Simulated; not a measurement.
Input file:

```yaml
crystal:
  periodic: [false, false, false]
  atoms:
    - {symbol: Ru, position_ang: [0.000000, 0.000000, 0.000000]}
    - {symbol: Cl, position_ang: [0.000000, 0.000000, 2.280400]}
basis:
  gaussian: {orbitals: def2-SVP}
total_charge: 1
magnetization: {spin_polarized: false, initial_magnetization: 6}
hamiltonian: {xc: {name: PBE0}}
correlation: {method: ccsd_t, electrons: outside_noble_gas}
scf: {lower_state_search: off}
```

```sh
$ dft run in.yaml --threads 1 --pin off --events-out ev --progress --plain --max-ram 2393MiB
```

Log:

```
these checks for a lower state are left out or cut short: stability, starts, cluster_reference, orbital_swaps, neighbouring_geometries, increment
490 factors; integrals over basis functions are off by at most 3.6e-4 eV
mean field evaluation 1: about -15082.3077 eV, gradient 2.2e1 eV
mean field evaluation 2: about -15082.3886 eV, gradient 2.2e1 eV
mean field evaluation 4: about -15082.1884 eV, gradient 2.2e1 eV
mean field evaluation 8: about -15084.5879 eV, gradient 5.5e-1 eV
mean field evaluation 16: about -15084.5911 eV, gradient 5.6e-4 eV
mean field -15084.59114856 eV, -554.3485000066 hartree, gradient 3.0e-6 eV, S^2 12.000000; 0 other end points of the search recorded, 0 dependent functions left out
9 core orbitals not correlated: weight in the atoms' cores, before any rotation towards them, 0.999 or more for the frozen orbitals, at most 0.000 for the correlated occupied ones
reference -15051.18954565 eV, -553.1210137400 hartree; 10, 4 occupied and 30, 36 virtual orbitals, 490 factors
second order -7.77815465 eV of doubles, -0.64006909 eV of singles
cycle   1  -7.29007045 eV  change     1.0e0 eV  update   2.2e-1
cycle   2  -7.85016569 eV  change   -5.6e-1 eV  update   1.3e-1
cycle   3  -7.89837966 eV  change   -4.8e-2 eV  update   1.5e-2
cycle   4  -7.89889808 eV  change   -5.2e-4 eV  update   6.0e-3
cycle   5  -7.89746267 eV  change    1.4e-3 eV  update   2.6e-3
cycle   6  -7.89633748 eV  change    1.1e-3 eV  update   1.5e-3
cycle   7  -7.89540527 eV  change    9.3e-4 eV  update   8.8e-4
cycle   8  -7.89574137 eV  change   -3.4e-4 eV  update   3.4e-4
cycle   9  -7.89566099 eV  change    8.0e-5 eV  update   1.5e-4
cycle  10  -7.89560962 eV  change    5.1e-5 eV  update   6.5e-5
cycle  11  -7.89565093 eV  change   -4.1e-5 eV  update   3.5e-5
cycle  12  -7.89566375 eV  change   -1.3e-5 eV  update   1.5e-5
perturbative correction -0.41729668 eV, -0.0153353700 hartree
WARN: these amplitudes may be one of several solutions (largest doubles amplitude 0.10, level shift 0.14 eV)
Total energy: -15059.50250608 eV, -553.4265094010 hartree
Checks for a lower state left out: stability, starts, cluster_reference, orbital_swaps, neighbouring_geometries, increment
```

Ran on 1 thread of Arm Neoverse V2, shared host: 1.9 s wall, 0.12 GiB peak host memory.
